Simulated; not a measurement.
Input file:

```yaml
crystal:
  periodic: [false, false, false]
  atoms:
    - {symbol: B, position_ang: [0.000000, 0.000000, 0.000000]}
    - {symbol: C, position_ang: [0.000000, 0.000000, 1.488912]}
basis:
  gaussian: {orbitals: STO-3G}
magnetization: {spin_polarized: false, initial_magnetization: 1}
correlation: {method: fic_nevpt4_sd, electrons: all, active_space: {window: {electrons: 1, orbitals: 3}}}
```

```sh
$ dft run in.yaml --threads 1 --pin off --events-out ev --progress --plain --max-ram 2393MiB
```

Log:

```
129 factors; integrals over basis functions are off by at most 3.4e-5 eV
mean field evaluation 1: about -1668.9260 eV, gradient 1.3e1 eV
mean field evaluation 2: about -1668.9351 eV, gradient 1.3e1 eV
mean field evaluation 4: about -1669.6153 eV, gradient 7.4e-1 eV
mean field evaluation 8: about -1669.6506 eV, gradient 1.3e-3 eV
mean field evaluation 16: about -1669.6716 eV, gradient 8.0e-1 eV
mean field evaluation 32: about -1669.4620 eV, gradient 8.7e0 eV
mean field evaluation 64: about -1669.8416 eV, gradient 1.3e1 eV
mean field evaluation 96: about -1669.9058 eV, gradient 4.3e0 eV
mean field evaluation 128: about -1670.1968 eV, gradient 6.4e-5 eV
mean field evaluation 160: about -1669.6079 eV, gradient 7.5e-1 eV
mean field -1670.64100863 eV, -61.3949246659 hartree, gradient 2.4e-6 eV, S^2 0.750000; 16 other end points of the search recorded, 0 dependent functions left out
reference -1670.64100863 eV, -61.3949246659 hartree; 6, 5 occupied and 4, 5 virtual orbitals, 129 factors
state -1670.64100863 eV, -61.3949246659 hartree
state -1670.64100863 eV, -61.3949246659 hartree; corrected -1673.66375001 eV, -61.5060083627 hartree
state -1670.19957125 eV, -61.3787021415 hartree
state -1670.19957125 eV, -61.3787021415 hartree; corrected -1672.24895234 eV, -61.4540155073 hartree
state -1670.64100863 eV, -61.3949246659 hartree; corrected -1673.66375001 eV, -61.5060083627 hartree
WARN: 2 active orbitals are nearly empty or full. The corrections depend on them more than the energy does, and are more stable in an active space without them
Total energy: -1673.66375001 eV, -61.5060083627 hartree
```

The active space holds one configuration alone, so it describes no static correlation.

Natural occupations: 1.0000 0.0000 0.0000.

Ran on 1 thread of Arm Neoverse V2, shared host: 0.42 s wall, 0.07 GiB peak host memory.
